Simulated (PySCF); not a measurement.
Spectrum to structure. The calculation used TDDFT B3LYP/def2-SVPD, vertical, gas phase, core orbitals frozen in the response in PySCF 2.14.0, density-fitted response routines. Geometries: GFN2-xTB, one conformer each.

```csv
state,E (eV),f,"main configurations (H = HOMO, L = LUMO)"
S1,7.05,0.0053,H→L (98%)
S2,7.61,0.015,"H→L+1 (84%), H-1→L (13%)"
S3,7.65,0.045,"H-1→L (85%), H→L+1 (14%)"
S4,7.73,0.013,H→L+2 (98%)
S5,8.06,0.0038,H→L+3 (92%)
S6,8.28,0.0005,H-1→L+1 (97%)
S7,8.30,0.0021,"H→L+4 (76%), H→L+8 (9%)"
S8,8.38,0.0049,H-1→L+2 (93%)
```

Triplets computed (Tamm–Dancoff): 6.92, 7.46, 7.56 eV.

**Question.** Which candidate is it? All have the formula C5H8O.
A. `C[C@@H]1C[C@H]1C=O`
B. `C1C[C@@H]2O[C@@H]2C1`
C. `COC1=C(C)C1`
D. `C=CO/C=C\C`

**Answer.** B. Its S1, at 7.05 eV, is the highest among the candidates; the nearest of the others has S1 at 5.71 eV. S1 is HOMO→LUMO (98%). Löwdin shares by element: HOMO oxygen 56%, carbon 27% or more (atoms not listed hold the other 17%); LUMO carbon 32% or more, hydrogen 9% or more (atoms not listed hold the other 59%). At the same level the other candidates give, for their lowest levels:
- `C[C@@H]1C[C@H]1C=O`: 4.39 eV (f 0.000); 6.68 eV (f 0.104); 6.84 eV (f 0.009); 7.04 eV (f 0.082); 7.08 eV (f 0.154); T1 3.82 eV; HOMO -7.13, LUMO -0.92 eV
- `COC1=C(C)C1`: 5.27 eV (f 0.001); 6.05 eV (f 0.012); 6.30 eV (f 0.000); 6.50 eV (f 0.163); 6.76 eV (f 0.017); T1 4.49 eV; HOMO -5.91, LUMO 0.26 eV
- `C=CO/C=C\C`: 5.71 eV (f 0.020); 5.78 eV (f 0.320); 6.19 eV (f 0.243); 6.24 eV (f 0.005); 6.29 eV (f 0.005); T1 4.08 eV; HOMO -6.04, LUMO 0.15 eV

Cost: 4 timed runs behind this (TDDFT B3LYP/def2-SVPD; inputs of 14 atoms) took 21 to 27 s of wall time each, on one thread of Arm Neoverse V1 or Arm Neoverse V2 (where recorded). Some hosts were shared with other jobs, which can slow a run.
